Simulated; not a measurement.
# Al₂H₂ (singlet): trial inputs and their diagnosis at twist about Al1–Al2 = 57.1°

2 inputs are run for Al₂H₂ (singlet) as typed; the log has to tell whether the result can be used and what must change.

The runs use an electronic-structure code, Gaussian basis; the settings change from run to run.

17 further runs of the same task are left out: 1 for a mislabelled method, 14 that didn't finish, 2 set aside as unsound or not needed.

## Step 1: The system

The geometry derives from a PBE0/def2-TZVP stationary point (not a proven minimum). One half is turned about the bond named; the halves are rigid.

4 atoms, charge 0, spin multiplicity 1.

Atoms are counted from 1 here; the program's logs count them from 0.

Bond lengths: Al1–Al2 2.635 Å, Al1–H3 1.622 Å, Al2–H4 1.622 Å. Angles: Al2–Al1–H3 120.2°, Al1–Al2–H4 120.2°.

## Step 2: Attempt 1

in.yaml

```yaml
crystal:
  periodic: [false, false, false]
  atoms:
    - {symbol: Al, position_ang: [0.021196, -0.164958, 1.307045]}
    - {symbol: Al, position_ang: [0.021196, 0.142050, -1.309733]}
    - {symbol: H, position_ang: [0.021196, 1.132444, 2.281172]}
    - {symbol: H, position_ang: [-1.156012, -0.519213, -2.209226]}
basis:
  gaussian: {orbitals: 6-31G, fitting: {mean_field: def2-universal-jkfit}}
magnetization: {spin_polarized: false}
correlation: {method: dmrg, electrons: valence}
```

Command:

```bash
> dft run in.yaml --threads 1 --pin off --events-out ev --progress --plain --max-ram 2393MiB
```

Output:

```text
Error: YAML parse error: error: line 11 column 23: unknown variant `dmrg`, expected one of mp2, rpa, ccsd, ccsd_t, bccd, bccd_t, ccsdt, ccsdt_q, ccsdt_q_b, ccsdtq, fci, sc_nevpt2, fic_nevpt4_sd, fic_mrcisd_q, fic_mrcisd_q_relaxed
  --> <input>:11:23
   |
 9 |   gaussian: {orbitals: 6-31G, fitting: {mean_field: def2-universal-jkfit}}
10 | magnetization: {spin_polarized: false}
11 | correlation: {method: dmrg, electrons: valence}
   |                       ^ unknown variant `dmrg`, expected one of mp2, rpa, ccsd, ccsd_t, bccd, bccd_t, ccsdt, ccsdt_q, ccsdt_q_b, ccsdtq, fci, sc_nevpt2, fic_nevpt4_sd, fic_mrcisd_q, fic_mrcisd_q_relaxed
```

Wall time 0.03 s (1 thread of Intel Xeon Platinum 8488C, shared host).

**Diagnosis.** The run was refused. The method's name isn't one that the program knows. Cure: name one from the list in the message.

## Step 3: Attempt 2

in.yaml

```yaml
crystal:
  periodic: [false, false, false]
  atoms:
    - {symbol: Al, position_ang: [0.021196, -0.164958, 1.307045]}
    - {symbol: Al, position_ang: [0.021196, 0.142050, -1.309733]}
    - {symbol: H, position_ang: [0.021196, 1.132444, 2.281172]}
    - {symbol: H, position_ang: [-1.156012, -0.519213, -2.209226]}
basis:
  gaussian: {orbitals: 6-31G}
correlation: {method: fic_mrcisd_q, electrons: all, active_space: {window: {electrons: 2, orbitals: 2}, places: [1, 2]}}
```

Launched as before.

Output:

```text
Error: invalid value for `correlation.active_space`: name one of window, places and ras
```

It took 0.03 s on 1 thread of Intel Xeon Platinum 8488C, shared host.

What is wrong: The run was refused. The active space is defined twice. To mend it, keep one definition.

## Step 4: How the runs ended

```csv
attempt,level,ended,cause,time
1,'dmrg'/6-31G,refused,the method's name isn't one that the program knows,0.03 s
2,"MRCISD+Q(2,2)/6-31G",refused,the active space is defined twice,0.03 s
```

2 refused.
